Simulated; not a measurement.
Breaking the N1–O2 bond in NO (multiplicity 2 held). Energies count from the point at 1.145 Å.


Signs of static correlation in cc-pVDZ, from runs.

```
R (Å)  T1 of restricted CCSD  ⟨S²⟩ of UHF  largest double amplitude of restricted CCSD
-----  ---------------------  -----------  -------------------------------------------
0.916                  0.011        0.755                                        0.074
1.030                  0.015        0.758                                        0.095
1.145                  0.022        0.784                                        0.119
1.259                  0.034        1.241                                        0.147
1.374                  0.050        1.501                                        0.182
1.546                  0.084            ?                                            ?
1.717                  0.145        2.270                                        0.326
2.004                  0.230        2.602                                        0.227
2.290                  0.321        2.703                                        0.180
2.633                  0.381        2.742                                        0.077
3.091                  0.413        2.755                                        0.073
3.664                  0.426        2.758                                        0.079
4.580                  0.431        2.758                                        0.080
```

Q: Some entries are withheld; supply them.

A: 
- 1.546, ⟨S²⟩ of UHF: 1.819
- 1.546, largest double amplitude of restricted CCSD: 0.242

Doubts at one or more of the structures used: a restricted determinant that unrestricted orbitals would lower (RO-CCSD(T)/cc-pVDZ); T1 above 0.05 (RO-CCSD(T)/cc-pVDZ, U-CCSD(T)/cc-pVDZ); other coupled-cluster roots lie near (RO-CCSD(T)/cc-pVDZ); a spin-contaminated determinant (U-CCSD(T)/cc-pVDZ); the program's own flag: large difference (U-CCSD(T)/cc-pVDZ).
